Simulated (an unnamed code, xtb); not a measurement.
System: CH$_{2}$O (charge 0, triplet). 
Coordinates optimised at B3LYP-D3(BJ)/def2-TZVP (unnamed code):
```
C
O 1 1.3013
H 1 1.0996 2 114.04
H 1 1.0996 3 113.99 2 -133.37
```
Charge 0, spin multiplicity 3.

Harmonic wavenumbers from GFN2-xTB (xtb, at its own minimum), cm⁻¹: 744, 813, 1198, 1507, 2697, 2750.

Problem. Give the harmonic wavenumbers at B3LYP-D3(BJ)/def2-TZVP (unnamed code, finite differences of forces, unscaled).

Solution. 746, 865, 1286, 1290, 2929, 3018 cm⁻¹. Zero-point energy 14.5 kcal/mol.

Problem. From these and the geometry, give the ideal-gas thermochemistry at 298.15 K and 1 atm (rigid rotor, harmonic oscillator).

Solution. Point group Cs, rotational symmetry number 1. Rotational constants 258.5, 34.66, 31.48 GHz. S(trans) 36.13, S(rot) 17.68, S(vib) 0.47, S(elec, spin only) 2.18, S 56.5 cal/(mol K). H(298) - H(0) 2.48 kcal/mol; G - E(el) 0.1 kcal/mol.
